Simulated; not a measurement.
Input for the program: U-r2SCAN/cc-pVTZ on CF, 2S+1 = 2, a point of a bond scan (R = 4.081 Å).

Input:
```yaml
crystal:
  periodic: [false, false, false]
  atoms:
    - {symbol: C, position_ang: [-0.00000000, -0.00000000, -0.76527781]}
    - {symbol: F, position_ang: [0.00000000, 0.00000000, 3.31620385]}
basis:
  gaussian:
    orbitals: cc-pVTZ
hamiltonian:
  xc: {name: r2SCAN}
magnetization: {spin_polarized: true, initial_magnetization: 1}
```

Program output:

```
WARN dft: RAYON_NUM_THREADS=1 ignored (pool sized by the plan → 1); use --threads N
Functional definition: r2SCAN
integrals: 0.01 GiB planned
310 factors; their error is unknown
mean field: 0.11 GiB planned
mean field evaluation 1: about -3732.0906 eV, gradient 4.0e1 eV
mean field evaluation 2: about -3309.2709 eV, gradient 1.5e2 eV
mean field evaluation 4: about -3734.5575 eV, gradient 2.6e1 eV
mean field evaluation 8: about -3734.5571 eV, gradient 2.6e1 eV
mean field evaluation 16: about -3743.1242 eV, gradient 5.5e-4 eV
mean field evaluation 32: about -3735.3274 eV, gradient 2.1e1 eV
mean field evaluation 64: about -3740.4265 eV, gradient 1.8e1 eV
mean field evaluation 96: about -3743.1007 eV, gradient 1.1e0 eV
mean field evaluation 128: about -3743.1209 eV, gradient 9.4e-2 eV
mean field evaluation 160: about -3743.1007 eV, gradient 5.4e-1 eV
mean field evaluation 192: about -3743.1241 eV, gradient 4.4e-2 eV
mean field -3743.12419537 eV, -137.5572769991 hartree, gradient 8.1e-6 eV, S^2 1.646823; 9 other end points of the search recorded, 0 dependent functions left out
reference -3743.12420209 eV, -137.5572772461 hartree; 8, 7 occupied and 52, 53 virtual orbitals, 310 factors
Total energy: -3743.12420209 eV, -137.5572772461 hartree
```

The calculation finished and met its thresholds. Its determinant has ⟨S²⟩ = 1.65, a mixture of spin states.

Cost: very roughly 14 core-seconds.
